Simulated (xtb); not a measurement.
# GFN1-xTB run of C4H4F2 (SMILES FC1C=CC1F)

Aim: the energy difference between two shapes of C4H4F2 at GFN1-xTB, from 2 runs. 

The results are computed with xtb 6.7.1.

3 further runs of the same task are left out: 3 set aside as unsound or not needed.

### Step 1. The structure to begin with

C4H4F2: 10 atoms, total charge 0, spin state singlet. As SMILES, `FC1C=CC1F`. Geometry: optimised at GFN2-xTB.

Bond lengths: F1–C2 1.364 Å, C2–C3 1.509 Å, C3–C4 1.330 Å, C2–C5 1.564 Å, C4–C5 1.509 Å, C5–F6 1.364 Å, C2–H7 1.095 Å, C3–H8 1.073 Å, C4–H9 1.073 Å, C5–H10 1.095 Å. Some angles: F1–C2–C3 115.8°, F1–C2–C5 115.0°, C3–C2–C5 85.6°, C2–C3–C4 94.4°, C3–C4–C5 94.4°, C2–C5–C4 85.6°, C2–C5–F6 115.1°, C4–C5–F6 115.9°, F1–C2–H7 107.0°, C3–C2–H7 117.1°.

### Step 2. Energy and forces at GFN1-xTB

File .CHRG:

```
0
```

File .UHF:

```
0
```

File coord:

```
$coord
     -1.692487850094     -0.636155512868     -3.419591703339  f
      0.194377229179     -0.634012563443     -1.663183867080  c
     -0.365321854413     -2.028363992033      0.759541400723  c
     -0.259948835977      0.030388685810      2.197985808979  c
      0.322364600148      1.785490721318      0.028481952150  c
     -1.463146908157      3.571897959806     -0.484775222202  f
      1.943386787661     -1.129600798530     -2.653071544038  h
     -0.692858634963     -3.999372906457      1.105591828117  h
     -0.468784359736      0.401370269966      4.180412448649  h
      2.152093810043      2.752875539584      0.068415644616  h
$end
```

Command:

```console
$ xtb coord --gfn 1 --grad --json > coord.out
```

Standard output, cut to the lines that bear on the results:

```text
* xtb version 6.7.1
[...]
          :  # basis functions                  32          :
[...]
          :  # electrons                        34          :
[...]
          :  Hamiltonian                  GFN1-xTB          :
[...]
          :  net charge                          0          :
          :  unpaired electrons                  0          :
[...]
   *** convergence criteria satisfied after 8 iterations ***
[...]
         ::                     SUMMARY                     ::
         :::::::::::::::::::::::::::::::::::::::::::::::::::::
         :: total energy             -20.830672105631 Eh    ::
         :: gradient norm              0.011752854460 Eh/a0 ::
         :: HOMO-LUMO gap              4.904811287409 eV    ::
         ::.................................................::
         :: SCC energy               -20.997917014179 Eh    ::
         :: -> electrostatic           0.041636689945 Eh    ::
         :: repulsion energy           0.170078965454 Eh    ::
         :: dispersion energy         -0.002834056906 Eh    ::
         :: halogen bond corr.         0.000000000000 Eh    ::
         :: add. restraining           0.000000000000 Eh    ::
         :: total charge               0.000000000000 e     ::
         :::::::::::::::::::::::::::::::::::::::::::::::::::::
[...]
        17        2.0000           -0.4654405             -12.6653 (HOMO)
        18                         -0.2851920              -7.7605 (LUMO)
[...]
     #   Z sym  total        # sym  WBO       # sym  WBO       # sym  WBO
 ---------------------------------------------------------------------------
     1   9      1.019 --     2      0.918
     2   6      3.885 --     3      0.998     7      0.962     5      0.949
                             1      0.918
     3   6      3.984 --     4      1.935     2      0.998     8      0.972
     4   6      3.984 --     3      1.935     5      0.998     9      0.972
     5   6      3.885 --     4      0.998    10      0.962     2      0.949
                             6      0.919
     6   9      1.020 --     5      0.919
     7   1      1.015 --     2      0.962
     8   1      0.996 --     3      0.972
     9   1      0.996 --     4      0.972
    10   1      1.015 --     5      0.962
 ---------------------------------------------------------------------------
[...]
          | TOTAL ENERGY              -20.830672105631 Eh   |
          | GRADIENT NORM               0.011752854460 Eh/α |
          | HOMO-LUMO GAP               4.904811287409 eV   |
           -------------------------------------------------
[...]
```

Standard error:

```text
normal termination of xtb
```

Wall time 0.021 s (1 thread of Arm Neoverse V1, shared host).

### Step 3. The distorted shape: the charge distribution at GFN1-xTB

File input.inp:

```
$chrg 0
$spin 0
$end
```

File mol.sdf:

```

     RDKit          3D

 10 10  0  0  0  0  0  0  0  0999 V2000
   -0.9158   -0.3317   -1.8114 F   0  0  0  0  0  0  0  0  0  0  0  0
    0.0800   -0.3446   -0.8804 C   0  0  2  0  0  0  0  0  0  0  0  0
   -0.1988   -1.0733    0.4030 C   0  0  0  0  0  0  0  0  0  0  0  0
   -0.1279    0.0318    1.1631 C   0  0  0  0  0  0  0  0  0  0  0  0
    0.1734    0.9390   -0.0001 C   0  0  2  0  0  0  0  0  0  0  0  0
   -0.7984    1.8934   -0.2499 F   0  0  0  0  0  0  0  0  0  0  0  0
    1.0403   -0.6040   -1.3851 H   0  0  0  0  0  0  0  0  0  0  0  0
   -0.3739   -2.1204    0.5912 H   0  0  0  0  0  0  0  0  0  0  0  0
   -0.2493    0.2148    2.2073 H   0  0  0  0  0  0  0  0  0  0  0  0
    1.1278    1.4547    0.0431 H   0  0  0  0  0  0  0  0  0  0  0  0
  2  1  1  0
  3  2  1  0
  4  3  2  0
  5  4  1  0
  5  2  1  0
  6  5  1  0
  2  7  1  6
  8  3  1  0
  9  4  1  0
  5 10  1  1
M  END
$$$$
```

Command:

```console
$ xtb mol.sdf --input input.inp --lmo --gfn 1 > run.log
```

Standard output:

```text
* xtb version 6.7.1
   ID    Z sym.   atoms
    1    9 F      1, 6
    2    6 C      2-5
    3    1 H      7-10

           -------------------------------------------------
          |                Calculation Setup                |
           -------------------------------------------------

          program call               : xtb mol.sdf --input input.inp --lmo --gfn 1
          coordinate file            : mol.sdf
          omp threads                :                     1

           -------------------------------------------------
          |                 G F N 1 - x T B                 |
           -------------------------------------------------

      * Hamiltonian:
        H0-scaling (s, p, d)           1.850000    2.250000    2.000000
        zeta-weighting                 0.000000
      * Dispersion:
        s8                             2.400000
        a1                             0.630000
        a2                             5.000000
        s9                             0.000000
      * Repulsion:
        kExp                           1.500000
        rExp                           1.000000
      * Coulomb:
        alpha                          2.000000
        third order                    atomic
        anisotropic                    false
      * Halogen bond correction:
        rad-scale                      1.300000
        damping                        0.440000

          ...................................................
          :                      SETUP                      :
          :.................................................:
          :  # basis functions                  32          :
          :  # atomic orbitals                  32          :
          :  # shells                           20          :
          :  # electrons                        34          :
          :  # halogen bonds                     0          :
          :  max. iterations                   250          :
          :  Hamiltonian                  GFN1-xTB          :
          :  restarted?                      false          :
          :  GBSA solvation                  false          :
          :  PC potential                    false          :
          :  electronic temp.          300.0000000     K    :
          :  accuracy                    1.0000000          :
          :  -> integral cutoff          0.2500000E+02      :
          :  -> integral neglect         0.1000000E-07      :
          :  -> SCF convergence          0.1000000E-05 Eh   :
          :  -> wf. convergence          0.2000000E-04 e    :
          :  Broyden damping             0.4000000          :
          :  net charge                          0          :
          :  unpaired electrons                  0          :
          ...................................................

 iter      E             dE          RMSdq      gap      omega  full diag
   1    -20.9598151 -0.209598E+02  0.823E+00    4.80       0.0  T
   2    -20.9914359 -0.316209E-01  0.495E+00    4.83       1.0  T
   3    -20.9917915 -0.355568E-03  0.562E-01    4.74       1.0  T
   4    -20.9920411 -0.249573E-03  0.637E-02    4.78       1.0  T
   5    -20.9920622 -0.211303E-04  0.135E-02    4.79       2.3  T
   6    -20.9920636 -0.136578E-05  0.190E-03    4.79      16.6  T
   7    -20.9920636 -0.330989E-07  0.400E-04    4.78      79.0  T
   8    -20.9920636 -0.601990E-09  0.407E-05    4.78     777.7  T
   9    -20.9920636 -0.860823E-11  0.136E-05    4.78    2326.4  T

   *** convergence criteria satisfied after 9 iterations ***

         #    Occupation            Energy/Eh            Energy/eV
      -------------------------------------------------------------
         1        2.0000           -0.8543248             -23.2474
       ...           ...                  ...                  ...
        11        2.0000           -0.5536345             -15.0652
        12        2.0000           -0.5452164             -14.8361
        13        2.0000           -0.5307065             -14.4413
        14        2.0000           -0.5082087             -13.8291
        15        2.0000           -0.4845930             -13.1864
        16        2.0000           -0.4752534             -12.9323
        17        2.0000           -0.4650384             -12.6543 (HOMO)
        18                         -0.2891976              -7.8695 (LUMO)
        19                         -0.1325956              -3.6081
        20                         -0.1206267              -3.2824
        21                         -0.1142665              -3.1094
        22                         -0.1081746              -2.9436
       ...                                ...                  ...
        32                          0.7224975              19.6602
      -------------------------------------------------------------
                  HL-Gap            0.1758408 Eh            4.7849 eV
             Fermi-level           -0.3771180 Eh          -10.2619 eV

 localization/xTB-IFF output generation
 averaging CT terms over            1  occ. levels
 averaging CT terms over            1  virt. levels
 dipole moment (au) with gauge at origin
     X       Y       Z
   1.1943  -0.6299   0.7636  total (Debye):    3.943
cpu  time for init local
 initialization of trafo matrix to unity
iteration     50  convergence  0.10765728D-01
iteration    100  convergence  0.11238320D-02
iteration    150  convergence  0.71917075D-04
iteration    200  convergence  0.45937668D-05

 converged in    229 iterations, threshold :   0.98427229D-06
 lmo centers(Z=2) and atoms on file <lmocent.coord>
 LMO Fii/eV  ncent    charge center   contributions...
    1 sigma -19.05   1.80  -1.04768  -0.63598  -2.76266    1  F :  0.66    2  C :  0.34
    2 sigma -18.85   1.80  -0.84536   2.90122  -0.29967    6  F :  0.66    5  C :  0.34
    3 LP    -16.72   1.02  -1.09342  -0.99949  -4.66532    1  F :  0.99
    4 LP    -16.68   1.02  -2.71519  -1.57140  -2.98255    1  F :  0.99
    5 LP    -16.67   1.02  -2.22638   0.71349  -3.42749    1  F :  0.99
    6 LP    -16.56   1.02  -0.78848   4.82830  -0.61334    6  F :  0.99
    7 LP    -16.52   1.02  -2.39110   3.55737   0.66097    6  F :  0.99
    8 LP    -16.51   1.02  -2.16810   3.16843  -1.67955    6  F :  0.99
    9 sigma -16.15   2.00   1.52128   2.39559   0.04947    5  C :  0.52   10  H :  0.48
   10 sigma -16.07   2.00   1.33879  -0.97700  -2.27373    2  C :  0.51    7  H :  0.49
   11 sigma -16.06   1.95  -0.14569  -1.49851  -0.55349    2  C :  0.51    3  C :  0.50
   12 sigma -16.03   1.99  -0.38335   0.30297   3.49788    4  C :  0.53    9  H :  0.48
   13 sigma -16.01   1.95   0.03024   1.06617   1.21331    5  C :  0.51    4  C :  0.50
   14 sigma -16.00   1.99  -0.59029  -3.33141   0.98968    3  C :  0.52    8  H :  0.48
   15 sigma -15.95   1.95   0.25322   0.66106  -0.96839    5  C :  0.51    2  C :  0.50
   16 pi    -15.06   2.04   0.19442  -1.08810   1.58507    3  C :  0.50    4  C :  0.49
   17 pi    -14.98   2.00  -0.83953  -0.95548   1.47967    3  C :  0.50    4  C :  0.50
 starting deloc pi regularization ...
 thr    2.2000000000000002      # pi deloc LMO           1
 files:
 coordprot.0/xtbscreen.xyz/xtblmoinfo/lmocent.coord
 with protonation site input, xtbdock and
 LMO center info written

 SCC (total)                   0 d,  0 h,  0 min,  0.010 sec
 SCC setup                      ...        0 min,  0.000 sec (  0.675%)
 Dispersion                     ...        0 min,  0.000 sec (  0.292%)
 classical contributions        ...        0 min,  0.000 sec (  0.074%)
 integral evaluation            ...        0 min,  0.001 sec ( 13.442%)
 iterations                     ...        0 min,  0.002 sec ( 18.168%)
 molecular gradient             ...        0 min,  0.002 sec ( 24.867%)
 printout                       ...        0 min,  0.004 sec ( 42.337%)

         :::::::::::::::::::::::::::::::::::::::::::::::::::::
         ::                     SUMMARY                     ::
         :::::::::::::::::::::::::::::::::::::::::::::::::::::
         :: total energy             -20.829444283582 Eh    ::
         :: gradient norm              0.039375140244 Eh/a0 ::
         :: HOMO-LUMO gap              4.784870904980 eV    ::
         ::.................................................::
         :: SCC energy               -20.992063592112 Eh    ::
         :: -> electrostatic           0.042379858765 Eh    ::
         :: repulsion energy           0.165452848269 Eh    ::
         :: dispersion energy         -0.002833539740 Eh    ::
         :: halogen bond corr.         0.000000000000 Eh    ::
         :: add. restraining           0.000000000000 Eh    ::
         :: total charge              -0.000000000000 e     ::
         :::::::::::::::::::::::::::::::::::::::::::::::::::::

           -------------------------------------------------
          |                Property Printout                |
           -------------------------------------------------

    * Orbital Energies and Occupations

         #    Occupation            Energy/Eh            Energy/eV
      -------------------------------------------------------------
         1        2.0000           -0.8543248             -23.2474
       ...           ...                  ...                  ...
         5        2.0000           -0.6559891             -17.8504
         6        2.0000           -0.6145844             -16.7237
         7        2.0000           -0.6135407             -16.6953
         8        2.0000           -0.5974692             -16.2580
         9        2.0000           -0.5898649             -16.0510
        10        2.0000           -0.5748559             -15.6426
        11        2.0000           -0.5536345             -15.0652
        12        2.0000           -0.5452164             -14.8361
        13        2.0000           -0.5307065             -14.4413
        14        2.0000           -0.5082087             -13.8291
        15        2.0000           -0.4845930             -13.1864
        16        2.0000           -0.4752534             -12.9323
        17        2.0000           -0.4650384             -12.6543 (HOMO)
        18                         -0.2891976              -7.8695 (LUMO)
        19                         -0.1325956              -3.6081
        20                         -0.1206267              -3.2824
        21                         -0.1142665              -3.1094
        22                         -0.1081746              -2.9436
        23                         -0.0645043              -1.7553
        24                         -0.0146796              -0.3995
        25                          0.0199398               0.5426
        26                          0.0288754               0.7857
        27                          0.1520147               4.1365
        28                          0.2231065               6.0710
       ...                                ...                  ...
        32                          0.7224975              19.6602
      -------------------------------------------------------------
                  HL-Gap            0.1758408 Eh            4.7849 eV
             Fermi-level           -0.3771180 Eh          -10.2619 eV

  Mulliken/CM5 charges         n(s)   n(p)   n(d)
     1     -0.26221 -0.28762   1.825  5.437  0.000
     2      0.21992  0.18894   1.042  2.738  0.000
     3     -0.04325 -0.09736   1.080  2.963  0.000
     4     -0.04180 -0.09726   1.079  2.963  0.000
     5      0.21215  0.17674   1.047  2.741  0.000
     6     -0.27106 -0.29581   1.833  5.438  0.000
     7      0.03297  0.08871   0.967  0.000  0.000
     8      0.05606  0.11081   0.944  0.000  0.000
     9      0.05765  0.11390   0.942  0.000  0.000
    10      0.03957  0.09896   0.960  0.000  0.000

Wiberg/Mayer (AO) data.
largest (>0.10) Wiberg bond orders for each atom

 ---------------------------------------------------------------------------
     #   Z sym  total        # sym  WBO       # sym  WBO       # sym  WBO
 ---------------------------------------------------------------------------
     1   9      1.023 --     2      0.921
     2   6      3.886 --     3      1.000     7      0.959     5      0.951
                             1      0.921
     3   6      3.984 --     4      1.929     2      1.000     8      0.972
     4   6      3.984 --     3      1.929     5      1.002     9      0.973
     5   6      3.886 --     4      1.002    10      0.963     2      0.951
                             6      0.910
     6   9      1.008 --     5      0.910
     7   1      1.014 --     2      0.959
     8   1      0.996 --     3      0.972
     9   1      0.996 --     4      0.973
    10   1      1.014 --     5      0.963
 ---------------------------------------------------------------------------

 dipole moment from electron density (au)
     X       Y       Z
   1.1943  -0.6299   0.7636  total (Debye):    3.943

           -------------------------------------------------
          | TOTAL ENERGY              -20.829444283582 Eh   |
          | GRADIENT NORM               0.039375140244 Eh/α |
          | HOMO-LUMO GAP               4.784870904980 eV   |
           -------------------------------------------------

------------------------------------------------------------------------
------------------------------------------------------------------------
 total:
 * wall-time:     0 d,  0 h,  0 min,  0.015 sec
 *  cpu-time:     0 d,  0 h,  0 min,  0.015 sec
 * ratio c/w:     1.000 speedup
 SCF:
 * wall-time:     0 d,  0 h,  0 min,  0.010 sec
 *  cpu-time:     0 d,  0 h,  0 min,  0.010 sec
 * ratio c/w:     1.000 speedup
```

Standard error:

```text
normal termination of xtb
```

It also wrote xtblmoinfo:

```text
10
 9       -1.7306111849       -0.6268221555       -3.4230499021 -0.2622083928E+00
 6        0.1511780900       -0.6511996225       -1.6637148801  0.2199187574E+00
 6       -0.3756775536       -2.0282430496        0.7615596282 -0.4325018625E-01
 6       -0.2416959713        0.0600932908        2.1979404555 -0.4180029886E-01
 6        0.3276785100        1.7744528310       -0.0001889726  0.2121546059E+00
 9       -1.5087573379        3.5780074444       -0.4722425585 -0.2710613456E+00
 1        1.9658820874       -1.1413945793       -2.6174596552  0.3296823078E-01
 1       -0.7065685980       -4.0069752746        1.1172060849  0.5606157571E-01
 1       -0.4711087229        0.4059131716        4.1711924749  0.5765190255E-01
 1        2.1312331233        2.7489845935        0.0814471960  0.3956515119E-01
   17    1.55113461   -0.28919762   -0.46503839  -20.99206359
 1       -1.0476818085       -0.6359803677       -2.7626600266
 1       -0.8453619480        2.9012155533       -0.2996736765
 2       -1.5314877033       -0.7432810664       -3.8112578392
 2       -2.0382928848       -0.9220042825       -3.2853925228
 2       -1.8855376244       -0.2079736888       -3.4244372845
 2       -1.2836714983        3.9687225819       -0.5163342357
 2       -1.7844895124        3.5715591908       -0.1181121320
 2       -1.7148027420        3.4500136375       -0.8495264649
 1        1.5212804079        2.3955919743        0.0494728424
 1        1.3387879133       -0.9770043492       -2.2737252712
 1       -0.1456894428       -1.4985114336       -0.5534852743
 1       -0.3833515644        0.3029743433        3.4978752136
 1        0.0302396044        1.0661685467        1.2133071423
 1       -0.5902869701       -3.3314149380        0.9896774888
 1        0.2532171607        0.6610613465       -0.9683932066
 3        0.1944224238       -1.0881009102        1.5850690603
 3       -0.8395274282       -0.9554831982        1.4796748161
  0.087531  0.101878  0.244427  0.261585  0.097185  0.094212  0.062091  0.004451  0.012505  0.034135
  0.012068  0.007407  0.471151  0.470179  0.008852  0.014166  0.008270  0.000042  0.000086  0.007780
```

Run time: 0.026 s. Hardware: 1 thread of Arm Neoverse V1, shared host.

Atomic charges (e):

```csv
atom,Mulliken
F1,-0.262
C2,+0.220
C3,-0.043
C4,-0.042
C5,+0.212
F6,-0.271
H7,+0.033
H8,+0.056
H9,+0.058
H10,+0.040
```

### Step 4. Summary of results

Level: GFN1-xTB.

| quantity | value |
| --- | --- |
| first shape: total energy | -20.83067 Eh |
| first shape: dipole moment | 3.87 D |
| first shape: HOMO energy | -12.67 eV |
| first shape: LUMO energy | -7.76 eV |
| first shape: HOMO–LUMO gap | 4.90 eV |
| first shape: dispersion energy | -7.44 kJ/mol |
| first shape: largest force on an atom | 0.240 eV/Å |
| distorted shape: total energy | -20.82944 Eh |
| distorted shape: dipole moment | 3.94 D |
| distorted shape: HOMO energy | -12.65 eV |
| distorted shape: LUMO energy | -7.87 eV |
| distorted shape: HOMO–LUMO gap | 4.78 eV |
| distorted shape: dispersion energy | -7.44 kJ/mol |
| energy change with the atoms displaced | 0.033 eV |

With the atoms displaced the energy rises by 0.03 eV (0.8 kcal/mol). The first shape isn't relaxed at this level, so the change isn't measured from a minimum. Mulliken charges (distorted shape) run from -0.27 on F6 to +0.22 on C2.
